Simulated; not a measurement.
Input (CCSD(T)/aug-cc-pVDZ):

Input:
```yaml
crystal:
  periodic: [false, false, false]
  atoms:
    - {symbol: C, position_ang: [-0.04566875, -0.39730660, 0.75842068]}
    - {symbol: N, position_ang: [-0.06068296, 0.82151507, 0.08928388]}
    - {symbol: C, position_ang: [-0.09709549, -0.43786549, -0.70192434]}
    - {symbol: H, position_ang: [0.80979662, 1.34633935, 0.06235923]}
    - {symbol: H, position_ang: [-1.03269690, -0.61561274, -1.21833865]}
    - {symbol: H, position_ang: [0.71084104, -0.74816657, 1.44822405]}
    - {symbol: H, position_ang: [0.79342538, -0.72213289, -1.25620991]}
basis:
  gaussian:
    orbitals: aug-cc-pVDZ
magnetization: {spin_polarized: true, initial_magnetization: 1}
correlation: {method: ccsd_t, electrons: outside_noble_gas}
```

End of the output:

```
integrals: 0.25 GiB planned
1042 factors; integrals over basis functions are off by at most 6.5e-4 eV
mean field: 0.33 GiB planned
mean field evaluation 1: about -3600.7699 eV, gradient 2.1e1 eV
mean field evaluation 2: about -3600.7814 eV, gradient 2.1e1 eV
mean field evaluation 4: about -3603.2287 eV, gradient 3.0e0 eV
mean field evaluation 8: about -3603.3268 eV, gradient 2.7e-1 eV
mean field evaluation 16: about -3602.7619 eV, gradient 9.6e0 eV
mean field -3603.32926816 eV, -132.4199081807 hartree, gradient 2.6e-6 eV, S^2 0.760614; 0 other end points of the search recorded, 0 dependent functions left out
3 core orbitals not correlated
reference -3603.32926816 eV, -132.4199081807 hartree; 9, 8 occupied and 93, 94 virtual orbitals, 1042 factors
second order -11.83561044 eV of doubles, -0.00000000 eV of singles
coupled cluster: 0.91 GiB planned
cycle   1  -12.25707002 eV  change   -4.2e-1 eV  update   8.2e-2
cycle   2  -12.60089779 eV  change   -3.4e-1 eV  update   2.6e-2
cycle   3  -12.68437760 eV  change   -8.3e-2 eV  update   1.7e-2
cycle   4  -12.68457589 eV  change   -2.0e-4 eV  update   7.9e-3
cycle   5  -12.68612210 eV  change   -1.5e-3 eV  update   4.3e-3
cycle   6  -12.68698374 eV  change   -8.6e-4 eV  update   1.8e-3
cycle   7  -12.68675949 eV  change    2.2e-4 eV  update   6.5e-4
cycle   8  -12.68694765 eV  change   -1.9e-4 eV  update   3.1e-4
cycle   9  -12.68697712 eV  change   -2.9e-5 eV  update   1.1e-4
cycle  10  -12.68692779 eV  change    4.9e-5 eV  update   4.7e-5
cycle  11  -12.68696065 eV  change   -3.3e-5 eV  update   2.2e-5
cycle  12  -12.68696391 eV  change   -3.3e-6 eV  update   9.7e-6
perturbative correction -0.46599392 eV, -0.0171249607 hartree
Total energy: -3616.48222600 eV, -132.9032704656 hartree
```

It need not be the lowest isomer of its formula.
